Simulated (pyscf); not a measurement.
•O–Zn–OH + hydrogen (H₂) → water (H₂O) + •O–ZnH, a four-centre exchange (doublet surface; O–Zn, H–H broken, H–O, H–Zn formed). PySCF, gas phase, ωB97X-D3(BJ)/def2-SVP geometries. Energies in eV from the separated reactants.

Small-basis levels: PySCF, no dispersion term, spherical d functions. Open shells are spin-unrestricted. 

### Question
In single points B3LYP/6-31G*+LANL2DZ puts the saddle at 0.89 eV and the reaction energy at +0.48 eV. Should these be trusted to within a few kcal/mol? Compare with ωB97M-D3(BJ)/def2-TZVP.

### Answer
ωB97M-D3(BJ)/def2-TZVP gives ΔE‡ = 0.95 eV and ΔE = +0.05 eV. B3LYP/6-31G*+LANL2DZ lies 0.07 eV under it in the barrier and 0.43 eV over it in the reaction energy, so on this step it does not hold to within 0.13 eV. ωB97M-D3(BJ)/def2-TZVP has limits of its own. On the product side the descent ends in an adduct with a O–Zn contact (not fully relaxed), 0.49 eV under the separated species and 1.33 eV under the saddle at ωB97X-D3(BJ)/def2-TZVP. What is counted as broken (O–Zn) persists as a longer contact in the product adduct; parting that adduct is a step of its own. At the saddle there is also a short H–Zn contact that neither side keeps. •O–ZnH lies 1.64 eV over its isomer [HO–Zn]• (electronic energy, ωB97M-D3(BJ)). One saddle was located; it need not be the lowest between these sides. The term symbol of open-shell •O–ZnH was not checked; spin-orbit terms are left out. In the def2 sets elements up to Kr have no core potential.
